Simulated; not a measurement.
This script for a polarisability from point charges of NaO with the program's Python interface holds a mistake.

`field_nao.py`:
```python
"""Dipole of NaO in the field of point charges."""

import dft as az
import numpy as np


def main() -> None:
    system = (
        az.Crystal.molecule()
        .atom("Na", [0.0, 0.0, 0.0])
        .atom("O", [0.3, 0.0, 0.0])
    )

    base = (
        system.calculation()
        .basis(gaussian="aug-cc-pVDZ")
        .correlation("mp2")
        .spin("collinear", total=1)
        .forces()
    )
    # charges +q and -q at -R and +R make a nearly even field 2 k q / R^2 at the centre
    centre = np.mean([site.position_ang for site in system.cartesian_sites], axis=0)
    field = 2 * 14.399645 * 3.0 / 25.0 ** 2


    def dipole(axis, sign):
        arm = 25.0 * np.eye(3)[axis]
        pair = [{"charge": sign * 3.0, "position_ang": (centre - arm).tolist()}, {"charge": -sign * 3.0, "position_ang": (centre + arm).tolist()}]
        deck = base.input().set(az.key.basis.gaussian.point_charges, pair)
        return np.array(az.Session.from_dict(deck).plan().execute().report["charge_distribution"]["dipole_moment_e_ang"])


    print(f"field {field:.4f} V/A")
    alpha = np.array([(dipole(axis, 1) - dipole(axis, -1)) / (2 * field) * 14.399645 for axis in range(3)])
    print("polarisability tensor (A^3)")
    print(np.array2string(alpha, precision=3, suppress_small=True))
    print(f"mean {np.trace(alpha) / 3:.3f} A^3 = {np.trace(alpha) / 3 / 0.14818471:.2f} bohr^3")


if __name__ == "__main__":
    main()
```

Output of `python field_nao.py`:
```text
field 0.1382 V/A
polarisability tensor (A^3)
[[ 5.348  0.748 -0.   ]
 [-0.    18.183 -0.   ]
 [-0.     0.    18.183]]
mean 13.905 A^3 = 93.83 bohr^3
```

No error stopped it. What is wrong with the input all the same?

The fault: two atoms almost overlap. The correction:

```diff
--- before
+++ after
@@ -10,3 +10,3 @@
         .atom("Na", [0.0, 0.0, 0.0])
-        .atom("O", [0.3, 0.0, 0.0])
+        .atom("O", [0.0, 0.0, 2.175])
     )
```

The mended script runs so:

```console
$ python field_nao.py
field 0.1382 V/A
polarisability tensor (A^3)
[[ 3.102 -0.    -0.   ]
 [-0.     3.102 -0.   ]
 [ 0.     0.     3.986]]
mean 3.396 A^3 = 22.92 bohr^3
```

What to keep in mind:
- The geometry is a force-field or estimated start, not a minimum of this method, and the basis set is short of its limit. The field of two point charges is only nearly even.
- The species is open-shell (spin multiplicity 2).
- The spin state was assumed, and another may lie lower.
- The whole script took 13 s on 1 thread of Arm Neoverse V1, with other jobs on the host, peak memory 0.17 GiB.

(Lines on the test bed's own set-up are left out of the output.)
